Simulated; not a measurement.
in.yaml

```yaml
crystal:
  periodic: [false, false, false]
  atoms:
    - {symbol: Ga, position_ang: [0.000000, 0.000000, 0.000000]}
    - {symbol: Na, position_ang: [0.000000, 0.000000, 5.563000]}
basis:
  gaussian: {orbitals: def2-SVP}
total_charge: 1
magnetization: {spin_polarized: false, initial_magnetization: 4}
correlation: {method: ccsdt_q_b, electrons: outside_noble_gas}
accuracy: high
```

```sh
$ dft run in.yaml --threads 1 --pin off --events-out ev --progress --plain --max-ram 2393MiB
```

(1) How does this run end?

Answers

(1) Refused. The input was made wrong on purpose (multiplicity of wrong parity), so the run isn't a sound calculation of what was asked.
```
Error: a molecule whose nuclei and cores have a total charge of 42 cannot have a net charge of 1 together with 4 unpaired electrons
```

The calculation behind this (2 atoms in its input) lasted 0.03 s of wall time on one thread of Arm Neoverse V1. The host was shared with other jobs. The program was a development build.
